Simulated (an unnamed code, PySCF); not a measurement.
Species: C$_{4}$H$_{12}$OSi (charge 0, singlet). 
Structure (B3LYP-D3(BJ)/def2-TZVP (unnamed code) minimum search):
```
Si
C 1 1.8750
H 2 1.0915 1 110.38
H 2 1.0925 3 107.84 1 -121.70
H 2 1.0925 3 108.11 4 -116.33
C 1 1.8750 2 110.42 3 62.04
H 6 1.0915 1 110.38 2 -62.04
H 6 1.0925 7 107.84 1 121.70
H 6 1.0925 7 108.11 8 116.33
C 1 1.8798 2 110.54 3 -175.34
H 10 1.0925 1 111.45 2 179.00
H 10 1.0925 11 107.86 1 122.64
H 10 1.0926 11 107.55 12 115.74
C 1 1.8971 2 108.81 3 -57.33
H 14 1.0986 1 109.81 2 -61.17
H 14 1.0986 15 106.93 1 119.09
O 14 1.4362 15 111.01 16 121.22
H 17 0.9624 14 109.07 15 -59.39
```
Charge 0, spin multiplicity 1.


Quantity: enthalpy of formation at 298 K (from the atomisation energy, B3LYP-D3(BJ)/def2-TZVP harmonic zero-point and thermal terms from PySCF, and the atoms' enthalpies of formation in the G2/97 table, which holds older values for B and Si; no spin-orbit terms, and no core term in the frozen-core levels), in eV. Valence correlation only, unless marked. Open shells are spin-unrestricted. Spin-orbit coupling is left out. Non-relativistic. The coupled-cluster limit lacks core correlation, which all-electron functionals hold. CBS(X,Y): correlation extrapolated as X^-3; Hartree-Fock from the larger set. The bracket is a focal-point correction in the basis named.

```tsv
level	program	enthalpy of formation at 298 K (eV)
HF/cc-pV(D+d)Z	unnamed code	15.27
HF/cc-pV(T+d)Z	unnamed code	14.26
HSE06-D3(BJ)/def2-TZVPD	unnamed code + dftd3	-3.54
B2PLYP-D4/def2-TZVPD	unnamed code + dftd4	-2.68
CCSD/aug-cc-pV(T+d)Z	unnamed code	-1.40
CCSD(T)/STO-3G	unnamed code	-6.99
CCSD(T)/cc-pV(D+d)Z	unnamed code	1.78
RI-MP2/CBS(aug-cc-pV(T+d)Z,aug-cc-pV(Q+d)Z)+[CCSD(T)-MP2]/aug-cc-pV(D+d)Z	unnamed code	-3.49
RI-MP2/CBS(cc-pV(T+d)Z,cc-pV(Q+d)Z)+[CCSD(T)-MP2]/cc-pV(D+d)Z	unnamed code	-3.62
CCSD(T)/CBS(cc-pV(T+d)Z,cc-pV(Q+d)Z)	unnamed code	-3.51
```
